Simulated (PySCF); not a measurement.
# Static response to an electric field

Species: C4H4Cl (charge +1).
Cartesian coordinates in Å at the GFN2-xTB level; atoms count from 1:
```xyz
9
C4H4Cl angstrom
C     -1.341   -0.080   -0.206
C      0.071   -0.051    0.023
C      1.267   -0.709    0.243
C      1.271    0.677    0.187
Cl     2.074    2.082    0.266
H     -1.802   -0.946    0.272
H     -1.512   -0.192   -1.283
H     -1.821    0.848    0.102
H      1.807   -1.624    0.371
```

Level: PBE0/def2-SVPD (PySCF), static field, nuclei fixed, core orbitals frozen in the response. The polarisability tensor in these axes (au):

```
x   61.44 10.46  4.54
y   10.46 59.22  0.79
z    4.54  0.79 35.35
```

Question: Give the principal values, the mean and the anisotropy Δα = √{½[(α1 − α2)² + (α2 − α3)² + (α1 − α3)²]}.

Answer: Principal values 34.54, 50.20 and 71.28 au; mean 52.00 au = 7.71 Å³ = 8.57 × 10⁻⁴⁰ C²·m²/J; Δα = 31.93 au (61 % of the mean).

Question: What depolarisation ratio follows for Rayleigh scattering of linearly polarised light, taking the static tensor?

Answer: ρ = 3Δα²/(45ᾱ² + 4Δα²) = 3058.7/(121695 + 4078.2) = 0.0243.

Question: Traceless (Buckingham) quadrupole moment about the centre of nuclear charge: eigenvalues?

Answer: -11.30, 0.37, 10.93 D·Å. The values depend on the origin, since the species is charged. The electronic extent ⟨r²⟩ about the same centre is 571 bohr², a root-mean-square distance of 1.91 Å for the 44 electrons.

Question: Give the principal axes and the span of the nuclei along them.

Answer: Largest value along (0.75, 0.66, 0.11), where the nuclei span 4.88 Å; middle along (-0.64, 0.75, -0.16), 4.22 Å; least along (-0.18, 0.05, 0.98), 1.55 Å. The response follows the extents in order.

Geometry: GFN2-xTB; no solvent, vibrations or thermal averaging.

The TDDFT PBE0/def2-SVPD run behind this (9 atoms in its input) needed 5.8 s of wall time on one thread of Intel Xeon 6975P-C, with a peak memory of 0.58 GiB. The host was shared with other jobs, which can slow a run.
